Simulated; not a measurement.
Chalcopyrite CdSnP2 was calculated with PBE-D4 (PAW).

Run with plane-wave cutoff 520 eV, 8×8×8 k mesh, Fermi–Dirac smearing 0.01 eV, scalar-relativistic PAW data made under PBE.

On both sides of the equilibrium volume: at 24.712 Å³/atom the pressure is 1.33 GPa and the direct gap at Γ 0.509 eV; at 25.721 Å³/atom they are -1.22 GPa and 0.329 eV. The fitted bulk modulus is 63.6 GPa.

Task: Work out the volume deformation potential of this gap and its pressure coefficient, in two ways.

Result: a_V = dE_g/d ln V = (0.329 − 0.509)/ln(25.721/24.712) = -4.50 eV. Since dP = −B d ln V, dE_g/dP = −a_V/B = 71 meV/GPa. Straight from the pressures: (0.509 − 0.329)/(1.33 − (-1.22)) = 71 meV/GPa. At this level and over this range the gap at Γ widens under pressure.

Spin–orbit coupling is not included.

Note: the relaxation could not lower the start's symmetry, so the cell can be a saddle point above a distorted one.
